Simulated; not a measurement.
System: silicon atom, Si (charge 0, triplet).

Wanted: singlet-triplet gap (E(singlet) - E(triplet); the singlet is one closed-shell determinant, which may describe it poorly; each state is the SCF solution reached for its spin; for the singlet the Hartree-Fock reference is unstable and T1 is 0.019), in kcal/mol. Correlated levels leave the core frozen unless marked. Open shells are spin-unrestricted. No spin-orbit coupling. No relativistic terms. CBS(X,Y): correlation extrapolated as X^-3; Hartree-Fock from the larger set.

CCSD(T)/CBS(aug-cc-pV(T+d)Z,aug-cc-pV(Q+d)Z) gives 19.1 kcal/mol.

Task: Another calculation gave 26.1 kcal/mol. Which level was it?
(A) SVWN5/def2-TZVPD
(B) wB97M-V/def2-TZVPD
(C) PBE0/def2-TZVPD
(D) r2SCAN/def2-TZVPD

Result: A, SVWN5/def2-TZVPD. The others give 22.6 (wB97M-V), 34.9 (r2SCAN), 30.1 (PBE0) kcal/mol.
